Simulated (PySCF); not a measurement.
Lewis adducts of B(Cl)3. Gas-phase values, no solvent. One relaxed conformer stands for each flexible species; it need not be the lowest. Strings in code marks are SMILES.

These are B3LYP-D3(BJ)/def2-TZVP // B3LYP-D3(BJ)/def2-SVP in PySCF 2.14.0 values and carry that method's errors. All candidates: neutral, multiplicity 1. B3LYP has the VWN-RPA correlation part, as in Gaussian. Delta-SCF ions had no search for a lower state. 

```json
{
 "dipole_moment": "1.78 D",
 "vertical ionisation energy (Delta-SCF)": "11.03 eV",
 "HOMO–LUMO gap": "8.03 eV"
}
```

Question: Say which member has these values.
(A) `COC`
(B) `CO`
(C) `N`
(D) [B(Cl)3(N(CH3)3)]

Answer: C, `N`. The others give `CO`: 1.67 D, 10.86 eV, 8.32 eV; [B(Cl)3(N(CH3)3)]: 6.54 D, 9.70 eV, 7.81 eV; `COC`: 1.19 D, 9.95 eV, 8.22 eV
